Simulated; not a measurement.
Basis-set extrapolation for CH6N2O2 (`NC(N)(O)O`) (PBE0-D4/def2-TZVP geometry, frozen core). Multiplicity 1, RHF reference.

```
                      def2-TZVPP   def2-QZVPP
                 HF  -300.126631  -300.140652
    MP2 correlation    -1.077949    -1.159289
CCSD(T) correlation    -1.140942      not run
```

Energies in hartree. Use E(X) = E(∞) + A·exp(−7.88·√X) for Hartree–Fock and E(X) = E(∞) + B·X^(−2.97) for correlation, with X = 3 and 4, and add CCSD(T) minus MP2 of the smaller set to the MP2 limit.

Problem. What is the CCSD(T) energy at the basis-set limit?

Solution. HF limit: -300.140652 + (-0.014021) × 0.13774 = -300.14258. MP2 limit: -1.159289 + (-0.081340) × 0.74074 = -1.21954. Higher-order term: -1.140942 − (-1.077949) = -0.06299. Total: -301.42511 hartree, 98.9 kcal/mol below CCSD(T)/def2-TZVPP.

Wall-clock times of runs on this molecule (11 atoms): PBE0-D4/def2-TZVPP single point, 2 s; CCSD(T)/def2-TZVPP single point, 2.4 min. They ran on 4 threads of Arm Neoverse V2. The hosts were shared, so the times are rough. The program was a development build.
